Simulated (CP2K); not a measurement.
**GFN2-xTB run of SiH2Cl2 (dichlorosilane (DCS))**

What is the vertical ionisation energy of SiH2Cl2 (dichlorosilane (DCS)) at GFN2-xTB? 

The calculation is run with CP2K 2026.2.

2 further runs of the same task are left out: 2 set aside as unsound or not needed.

**1. Starting point**

SiH2Cl2: 5 atoms, total charge 0, spin state singlet. As SMILES, `Cl[SiH2]Cl`. The coordinates come from a PBE0-D4/def2-TZVP relaxation.

Bond lengths: Cl1–Si2 2.040 Å, Si2–Cl3 2.040 Å, Si2–H4 1.476 Å, Si2–H5 1.476 Å. Angles: Cl1–Si2–Cl3 110.1°, Cl1–Si2–H4 108.5°, Cl1–Si2–H5 108.5°, Cl3–Si2–H4 108.5°, Cl3–Si2–H5 108.5°, H4–Si2–H5 112.7°.

**2. Energy and forces at GFN2-xTB**

calc.inp reads:

```
&GLOBAL
    PROJECT calc
    RUN_TYPE ENERGY_FORCE
    PRINT_LEVEL MEDIUM
&END GLOBAL
&FORCE_EVAL
    METHOD QUICKSTEP
    &DFT
        &QS
            METHOD XTB
            EPS_DEFAULT 1.0E-10
            &XTB
                GFN_TYPE TBLITE
                &TBLITE
                    METHOD GFN2
                &END TBLITE
                CHECK_ATOMIC_CHARGES F
            &END XTB
        &END QS
        &POISSON
            PERIODIC NONE
            POISSON_SOLVER ANALYTIC
        &END POISSON
        &SCF
            SCF_GUESS ATOMIC
            EPS_SCF 1.0E-06
            MAX_SCF 150
            ADDED_MOS 2
            &DIAGONALIZATION
                ALGORITHM STANDARD
            &END DIAGONALIZATION
            &MIXING
                METHOD DIRECT_P_MIXING
                ALPHA 0.4
            &END MIXING
            &SMEAR ON
                METHOD FERMI_DIRAC
                ELECTRONIC_TEMPERATURE [K] 300
            &END SMEAR
        &END SCF
        &PRINT
            &MOMENTS
                PERIODIC F
                REFERENCE COM
                MAX_MOMENT 1
            &END MOMENTS
            &MO ON
                ENERGIES T
                OCCUPATION_NUMBERS T
                NDIGITS 6
                &EACH
                    QS_SCF 0
                &END EACH
                ADD_LAST NUMERIC
            &END MO
            &HIRSHFELD OFF
            &END HIRSHFELD
        &END PRINT
    &END DFT
    &SUBSYS
        &CELL
            ABC 14.4 14.6 14.9
            PERIODIC NONE
        &END CELL
        &COORD
            Cl     5.983700     6.989300     8.916650
            Si     7.156600     7.311000     7.278450
            Cl     6.220600     8.579500     5.983350
            H      7.371800     6.020500     6.596150
            H      8.416300     7.939300     7.720750
        &END COORD
    &END SUBSYS
    &PRINT
        &FORCES ON
        &END FORCES
    &END PRINT
&END FORCE_EVAL
```

The run is started by

```
$ OMP_NUM_THREADS=1 cp2k.psmp -i calc.inp -o calc.out
```

Standard output:

```text
CP2K| version string:                                       CP2K version 2026.2
[...]
 GLOBAL| Method name                                                        CP2K
[...]
 GLOBAL| Run type                                                   ENERGY_FORCE
[...]
                             - Atoms:                                          5
[...]
                             - Spherical basis functions:                     29
[...]
 Number of electrons:                                                         20
[...]
  *** SCF run converged in    19 steps ***
[...]
  Fermi energy:                                                -0.25006744918134
[...]
 TB_DIPOLE| Moment [Debye]          1.96149284      -0.88035587      -0.31951219
 TB_DIPOLE| Derivative [a.u.]       0.00000000       0.00000000       0.00000000
[...]
 ENERGY| Total FORCE_EVAL ( QS ) energy [hartree]            -11.941545753473564
 FORCES| Atomic forces [hartree/bohr]
 FORCES|   Atom     x               y               z               |f|
 FORCES|      1  5.21279915E-03  1.82933493E-03 -7.96135800E-03   9.69035409E-03
 FORCES|      2 -1.10833113E-03  4.88654766E-04  1.91441987E-04   1.22630804E-03
 FORCES|      3  4.03589333E-03 -5.97056915E-03  6.44102403E-03   9.66555335E-03
 FORCES|      4 -1.36484874E-03  6.79475829E-03  3.57676682E-03   7.79902642E-03
 FORCES|      5 -6.77551262E-03 -3.14217884E-03 -2.24787484E-03   7.79960258E-03
 FORCES| Sum     6.85215773E-17  1.30104261E-17  3.90312782E-18
 FORCES| Total atomic force                                       6.98549365E-17
[...]
```

Wall time 0.28 s (1 thread of Arm Neoverse V1, shared host).

**3. The doublet cation**

molecule.inp reads:

```
&GLOBAL
 PROJECT_NAME molecule
 RUN_TYPE ENERGY_FORCE
 PRINT_LEVEL MEDIUM
&END GLOBAL

&FORCE_EVAL
 METHOD QUICKSTEP
 &DFT
  CHARGE 1
  MULTIPLICITY 2
  UKS T
  # Quickstep
  &QS
   METHOD XTB
   EPS_DEFAULT 1.0E-10
   &XTB
    GFN_TYPE TBLITE
    &TBLITE
     METHOD GFN2
    &END TBLITE
    CHECK_ATOMIC_CHARGES F
   &END XTB
  &END QS
  # isolated system
  &POISSON
   PERIODIC NONE
   POISSON_SOLVER ANALYTIC
  &END POISSON
  # SCF settings
  &SCF
   SCF_GUESS ATOMIC
   EPS_SCF 1.0E-06
   MAX_SCF 150
   ADDED_MOS 8
   &DIAGONALIZATION
    ALGORITHM STANDARD
   &END DIAGONALIZATION
   &MIXING
    METHOD DIRECT_P_MIXING
    ALPHA 0.4
   &END MIXING
  &END SCF
  # extra output
  &PRINT
   &MOMENTS
    PERIODIC F
    REFERENCE COM
    MAX_MOMENT 1
   &END MOMENTS
   &MO ON
    ENERGIES T
    OCCUPATION_NUMBERS T
    NDIGITS 6
    &EACH
     QS_SCF 0
    &END EACH
    ADD_LAST NUMERIC
   &END MO
   &HIRSHFELD OFF
   &END HIRSHFELD
  &END PRINT
 &END DFT
 # atoms, cell and kinds
 &SUBSYS
  # vacuum box
  &CELL
   ABC 14.4 14.6 14.9
   PERIODIC NONE
  &END CELL
  &COORD
   Cl     5.983700     6.989300     8.916650
   Si     7.156600     7.311000     7.278450
   Cl     6.220600     8.579500     5.983350
   H      7.371800     6.020500     6.596150
   H      8.416300     7.939300     7.720750
  &END COORD
 &END SUBSYS
 # extra output
 &PRINT
  &FORCES ON
  &END FORCES
 &END PRINT
&END FORCE_EVAL
```

The run is started by

```
$ OMP_NUM_THREADS=1 cp2k.psmp molecule.inp > molecule.out
```

Standard output:

```text
CP2K| version string:                                       CP2K version 2026.2
[...]
 GLOBAL| Method name                                                        CP2K
[...]
 GLOBAL| Run type                                                   ENERGY_FORCE
[...]
                             - Atoms:                                          5
[...]
                             - Spherical basis functions:                     29
[...]
 Number of electrons:                                                         10
[...]
  *** SCF run converged in    32 steps ***
[...]
  Fermi energy:                                                -0.64098125023554
[...]
 TB_DIPOLE| Moment [Debye]          3.68067946      -1.65242375      -0.59902746
 TB_DIPOLE| Derivative [a.u.]       0.00000000       0.00000000       0.00000000
[...]
 ENERGY| Total FORCE_EVAL ( QS ) energy [hartree]            -11.406358513778068
 FORCES| Atomic forces [hartree/bohr]
 FORCES|   Atom     x               y               z               |f|
 FORCES|      1  7.42505507E-03 -3.35161687E-04 -6.32407542E-03   9.75898079E-03
 FORCES|      2 -1.74569354E-02  7.83307728E-03  2.85023260E-03   1.93449094E-02
 FORCES|      3  6.57603872E-03 -5.94234489E-03  4.03194929E-03   9.73716402E-03
 FORCES|      4  2.27059815E-03  2.18331101E-04  3.04888114E-04   2.30135638E-03
 FORCES|      5  1.18524350E-03 -1.77390180E-03 -8.62994587E-04   2.30136686E-03
 FORCES| Sum    -4.46691295E-17  3.96817995E-17  4.53196508E-17
 FORCES| Total atomic force                                       7.49923136E-17
[...]
```

It took 0.32 s on 1 thread of Arm Neoverse V1, shared host.

**4. Summary of results**

Level: GFN2-xTB.

| quantity | value |
| --- | --- |
| singlet SiH2Cl2: total energy | -11.94155 Eh |
| singlet SiH2Cl2: dipole moment (from atomic charges alone) | 2.17 D |
| singlet SiH2Cl2: HOMO energy | -11.84 eV |
| singlet SiH2Cl2: LUMO energy | -5.91 eV |
| singlet SiH2Cl2: HOMO–LUMO gap | 5.93 eV |
| singlet SiH2Cl2: largest force on an atom | 0.498 eV/Å |
| doublet cation: total energy | -11.40636 Eh |
| doublet cation: HOMO energy (highest over α and β) | -17.54 eV |
| doublet cation: LUMO energy (lowest over α and β) | -17.35 eV |
| doublet cation: largest force on an atom | 0.995 eV/Å |
| vertical ionisation energy (to the doublet cation) | 14.563 eV |

In words: Removing an electron at fixed nuclei costs 14.56 eV (1405 kJ/mol). The largest force (singlet SiH2Cl2) is 0.50 eV/Å: the shape isn't a stationary point for this species at this level. No empirical shift is applied, and without it xTB methods put this difference several eV too high. The dipole (singlet SiH2Cl2) comes from point charges on the atoms alone, without atomic dipoles, so it is partial.
